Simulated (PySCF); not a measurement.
These 4 structures share the formula C3H6Cl2. Method used: PBE0-D3(BJ)/def2-SVP geometry optimisation, gas phase (PySCF). Energies are electronic, without zero-point or thermal terms, for one conformer each. No frequencies were run at this level. Point groups hold within 0.08 Å.

Task: Rank from lowest to highest electronic energy at this level (kcal/mol).
A. `CC(C)(Cl)Cl`
B. `[CH3:1][C@@H:2]([Cl:3])[CH2:4][Cl:5]` with C1–C2–C4–Cl5 65° (1,2-dichloropropane)
C. `[Cl:1][CH2:2][CH2:3][CH2:4][Cl:5]` with Cl1–C2–C3–C4 63°, C2–C3–C4–Cl5 63° (1,3-dichloropropane)
D. `[CH3:1][CH2:2][CH:3]([Cl:4])[Cl:5]` with C1–C2–C3–Cl4 -62°

Result: A (0.0), B (0.5), C (1.6), D (2.9).

Neighbours under 2.5 kcal/mol apart (CC(C)(Cl)Cl and C[C@@H](Cl)CCl; C[C@@H](Cl)CCl and ClCCCCl; ClCCCCl and CCC(Cl)Cl) can change places with a better method, another conformer or zero-point energy.

```csv
SMILES,E (Eh),E rel (kcal/mol),dipole (D),point group,"A, B, C (MHz)"
CC(C)(Cl)Cl,-1037.52721,0.0,2.19,C2v,"3684, 2440, 2153"
C[C@@H](Cl)CCl,-1037.52647,0.5,0.43,C1,"6875, 1469, 1264"
ClCCCCl,-1037.52468,1.6,2.17,C2,"6032, 1452, 1350"
CCC(Cl)Cl,-1037.52260,2.9,1.98,Cs,"3067, 2798, 1735"
```

Task: How do the relative energies change in single points at B3LYP/def2-SVPD (no added dispersion term) on the same geometries?

Result: 
```csv
SMILES,PBE0-D3(BJ)/def2-SVP (kcal/mol),B3LYP/def2-SVPD (kcal/mol),shift
CC(C)(Cl)Cl,0.0,0.7,+0.7
C[C@@H](Cl)CCl,0.5,0.0,-0.5
ClCCCCl,1.6,1.0,-0.6
CCC(Cl)Cl,2.9,3.6,+0.7
```

Each column counts from its own lowest isomer. C[C@@H](Cl)CCl becomes the lowest; the largest shift is 0.7 kcal/mol.

Task: As an exercise, what shares would exp(−E/RT) give at 500 K from these electronic energies alone (no entropy, no degeneracies)?

Result: RT = 0.994 kcal/mol: CC(C)(Cl)Cl 53.1 %, C[C@@H](Cl)CCl 33.2 %, ClCCCCl 10.8 %, CCC(Cl)Cl 2.9 %.

Wall-clock times with 11 atoms in the input: PBE0-D3(BJ)/def2-SVP geometry optimisation (4 runs), 23 to 35 s each; TDDFT B3LYP/def2-SVPD (4 runs), 60 s to 2.6 min each. They ran on one thread of various AMD EPYC, Arm Neoverse and Intel Xeon processors (where recorded). Each time covers all that its run computed. Some hosts were shared, so the times are rough.
